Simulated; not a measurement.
C3H4OS (`C=CSC=O`), relaxed with RKS PBE-D4/def2-SVP from a rough embedded geometry. The force threshold is 0.03 eV/Å; the program also tests the step.

Charge 0, multiplicity 1.

Start:

```xyz
9

C    -0.501   -1.406   -1.255
C    -0.370   -0.397   -0.328
S     1.180    0.348   -0.019
C     0.794    1.402    1.292
O    -0.282    1.635    1.763
H    -1.522   -1.778   -1.439
H     0.288   -1.733   -1.858
H    -1.261   -0.099    0.269
H     1.674    2.028    1.577
```

```json
{"step": "1", "energy (eV)": "-16039.5957", "largest force (eV/Å)": "2.435", "largest move (Å)": "0.000"}
{"step": "2 (rejected)", "energy (eV)": "-16039.4744", "largest force (eV/Å)": "3.130", "largest move (Å)": "0.198"}
{"step": "3", "energy (eV)": "-16039.7496", "largest force (eV/Å)": "1.652", "largest move (Å)": "0.097"}
{"step": "4", "energy (eV)": "-16039.8102", "largest force (eV/Å)": "0.331", "largest move (Å)": "0.094"}
{"step": "5", "energy (eV)": "-16039.8278", "largest force (eV/Å)": "0.209", "largest move (Å)": "0.075"}
{"step": "6", "energy (eV)": "-16039.8310", "largest force (eV/Å)": "0.057", "largest move (Å)": "0.015"}
{"step": "7", "energy (eV)": "-16039.8318", "largest force (eV/Å)": "0.061", "largest move (Å)": "0.028"}
{"step": "8", "energy (eV)": "-16039.8322", "largest force (eV/Å)": "0.005", "largest move (Å)": "0.008"}
```

End:

```xyz
9

C    -0.540   -1.381   -1.269
C    -0.341   -0.426   -0.343
S     1.224    0.321   -0.027
C     0.760    1.456    1.284
O    -0.348    1.595    1.752
H    -1.548   -1.801   -1.410
H     0.268   -1.772   -1.907
H    -1.142   -0.025    0.303
H     1.665    2.033    1.617
```

Hardware: 2 threads of an Arm Neoverse V1 on a shared host. Wall time 16 s, peak host memory 0.12 GiB.
